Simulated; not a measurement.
Input file for the program: R-RI-MP2/cc-pVQZ on C3H6 (SMILES C=CC), a point of a torsion scan. Files ending in .json are basis or fitting sets from the Basis Set Exchange.

Input:
```yaml
crystal:
  periodic: [false, false, false]
  atoms:
    - {symbol: C, position_ang: [0.65757532, 0.01869046, 1.76834928]}
    - {symbol: C, position_ang: [0.25813520, -0.20002628, 0.52978728]}
    - {symbol: C, position_ang: [-1.13495558, 0.03391283, 0.04085944]}
    - {symbol: H, position_ang: [-0.00575231, 0.43017720, 2.51198188]}
    - {symbol: H, position_ang: [1.66414335, -0.18699624, 2.09010051]}
    - {symbol: H, position_ang: [0.94452677, -0.62149432, -0.19332343]}
    - {symbol: H, position_ang: [-1.61205271, 0.83955201, 0.59438429]}
    - {symbol: H, position_ang: [-1.13253435, 0.29313189, -1.01607467]}
    - {symbol: H, position_ang: [-1.73013303, -0.87168117, 0.16072246]}
basis:
  gaussian:
    orbitals: cc-pVQZ
    fitting: {mean_field: def2-universal-JKFIT, correlation: cc-pVQZ-RIFIT.json}
magnetization: {spin_polarized: false}
correlation: {method: mp2, electrons: outside_noble_gas}
scf: {lower_state_search: off}
```

Output:

```
WARN dft: RAYON_NUM_THREADS=1 ignored (pool sized by the plan → 1); use --threads N
Functional definition: HF
these checks for a lower state are left out or cut short: stability, starts, cluster_reference, orbital_swaps, neighbouring_geometries, increment
integrals: 0.37 GiB planned
333 factors; integrals over basis functions are off by at most 3.9e0 eV
mean field: 0.59 GiB planned
mean field evaluation 1: about -3184.4168 eV, gradient 3.1e1 eV
mean field evaluation 2: about -3186.6999 eV, gradient 1.2e1 eV
mean field evaluation 4: about -3187.0701 eV, gradient 5.3e-1 eV
mean field -3187.07123254 eV, -117.1227075215 hartree, gradient 2.8e-6 eV, S^2 0.000000; 0 other end points of the search recorded, 0 dependent functions left out
3 core orbitals not correlated
726 factors; their error is unknown
reference -3187.07123254 eV, -117.1227075215 hartree; 9, 9 occupied and 333, 333 virtual orbitals, 726 factors
second order -14.69879170 eV of doubles, -0.00000000 eV of singles
Total energy: -3201.77002425 eV, -117.6628781534 hartree
Checks for a lower state left out: stability, starts, cluster_reference, orbital_swaps, neighbouring_geometries, increment
```

The run converged.

Cost: very roughly 2.9 core-seconds.
